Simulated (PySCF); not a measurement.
Metal–ligand bonds in Hf(F)3–Y. Gas-phase values, no solvent. One relaxed conformer stands for each flexible species; it need not be the lowest. Multiplicities are imposed; where one is given, others were not computed. In the def2 sets, heavy atoms carry core potentials. Quantity: electronic energy of homolysis of the metal–ligand bond (relaxed doublet parts, no counterpoise, zero-point or spin–orbit term). Level 1: PBE-D3(BJ)/def2-TZVP // PBE-D3(BJ)/def2-SVP (PySCF). Level 2: TPSSh-D3(BJ)/def2-TZVP // PBE-D3(BJ)/def2-SVP (PySCF).

```csv
case,level 1 (kcal/mol),level 2 (kcal/mol)
CH3: [Hf(F)3(CH3)],79.2,76.1
N(CH3)2: [Hf(F)3(N(CH3)2)],91.8,91.1
NH2: [Hf(F)3(NH2)],106.4,103.6
OCH3: [Hf(F)3(OCH3)],118.2,118.8
Cl: [Hf(F)3(Cl)],121.8,121.0
OH: [Hf(F)3(OH)],132.6,withheld
F: [Hf(F)4],160.9,156.2
```

### Question
Fit level 2 = a + b·x to the 6 complete rows by least squares, with x = level 1 in kcal/mol. Give a, b and the rms residual, and predict the withheld value.

### Answer
Means of the 6 rows: x̄ = 113.05, ȳ = 111.13 kcal/mol. Σ(x − x̄)² = 4034.3 and Σ(x − x̄)(y − ȳ) = 3943.9, so b = 0.978 and a = ȳ − b·x̄ = 0.57 kcal/mol. The rms residual is 1.68 kcal/mol. At x = 132.6 the line gives 130.3 kcal/mol. The run for OH: [Hf(F)3(OH)] gave 129.6 kcal/mol, so the line is off by 0.7 kcal/mol, within twice the rms residual.

Codes: PySCF.
